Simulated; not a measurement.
Worked example: the barrier

An elementary step of C3H7N, singlet (C₃H₇N (CC(C)=N) → C₃H₇N (C=C(C)N); bonds formed: H1–N5; bonds broken: H1–C2). “Start” is the structure reached by relaxing down from the saddle towards the reactants; PBE0-D4/def2-TZVP structures. The saddle:

H1  (0.979, -1.554, 0.131)
C2  (1.329, -0.123, 0.521)
C3  (0.017, -0.167, -0.056)
C4  (-0.890, 0.954, -0.412)
N5  (-0.234, -1.437, -0.269)
H6  (1.314, -0.417, 1.571)
H7  (1.988, 0.722, 0.332)
H8  (-1.753, 0.636, -0.998)
H9  (-1.226, 1.469, 0.492)
H10  (-0.325, 1.688, -0.993)
H11  (-1.199, -1.772, -0.320)
(Å)

Program: an electronic-structure code. Basis: def2-TZVPP and def2-QZVPP. Cores are frozen in the correlated methods.

Energies in eV:

| quantity | saddle | start |
| --- | --- | --- |
| Hartree–Fock, triple zeta (X = 3) | -4681.89926 | -4685.45131 |
| Hartree–Fock, quadruple zeta (X = 4) | -4682.12031 | -4685.67636 |
| MP2 correlation, X = 3 | -20.21279 | -19.51909 |
| MP2 correlation, X = 4 | -21.49712 | -20.78249 |
| CCSD(T) correlation, X = 3 | -21.97731 | -21.37561 |

**Question.** Work out the barrier at the basis limit: extrapolate Hartree–Fock as E(X) = E∞ + A exp(−7.88 √X) and the MP2 correlation as E(X) = E∞ + B X^−2.97 (the exponents that Neese and Valeev fitted for def2-TZVPP and QZVPP), then add CCSD(T) − MP2 in triple zeta.

**Answer.** Each step is linear, so take the differences first (saddle − start): Hartree–Fock 3.55205 (X = 3) and 3.55605 (X = 4); MP2 correlation -0.69370 and -0.71463; CCSD(T) correlation -0.60170.
Two points give E∞ = E(4) + w [E(4) − E(3)], with w = 1/(exp(7.88 (2 − √3)) − 1) = 0.1377 for Hartree–Fock and w = 1/((4/3)^2.97 − 1) = 0.7407 for the correlation.
Hartree–Fock: 3.55605 + 0.1377 × 0.00400 = 3.5566 eV.
MP2 correlation: -0.71463 + 0.7407 × (-0.02093) = -0.7301 eV.
CCSD(T) − MP2: -0.60170 − (-0.69370) = 0.0920 eV.
Sum: 3.5566 + (-0.7301) + 0.0920 = 2.9185 eV, or 67.30 kcal/mol. Plain CCSD(T) in triple zeta gives 2.9503 eV, so the larger basis shifts the result by -0.0318 eV.

T1 diagnostic: at most 0.017.

For scale, one of the runs: CCSD(T)/def2-TZVPP, 222 basis functions, launched by `dft run in.yaml --threads 4 --pin off --events-out ev --progress --plain --max-ram 9574MiB`. Hardware: 4 CPU threads of a Oxide Virtual Turin-like, shared host. Wall time 43 s; peak host memory 3.7 GiB.
